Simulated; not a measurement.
C5. The state is a singlet with charge 0. Geometry PBE-D4/def2-SVP; atoms count from 1.

| atom | x (Å) | y (Å) | z (Å) |
| --- | --- | --- | --- |
| C1 | 0.000 | -0.001 | 0.000 |
| C2 | -0.133 | 1.485 | -2.135 |
| C3 | 0.134 | -1.484 | 2.136 |
| C4 | 0.065 | -0.741 | 1.064 |
| C5 | -0.065 | 0.740 | -1.065 |

The structure comes from a short search, and lower isomers may exist.

(1) Estimate the Mulliken populations from the PBE0/def2-TZVP orbitals of the program.

(2) And the Mayer bond orders between bonded heavy atoms (over 0.3)?

Results:

(1) 
| atom | charge (e) |
| --- | --- |
| C1 | 0.12 |
| C2 | -0.16 |
| C3 | -0.16 |
| C4 | 0.10 |
| C5 | 0.10 |
Mulliken values and Mayer orders depend strongly on the basis.

(2) C1–C4 1.97 (1.30 Å); C1–C5 1.97 (1.30 Å); C2–C5 1.40 (1.31 Å); C3–C4 1.40 (1.31 Å).
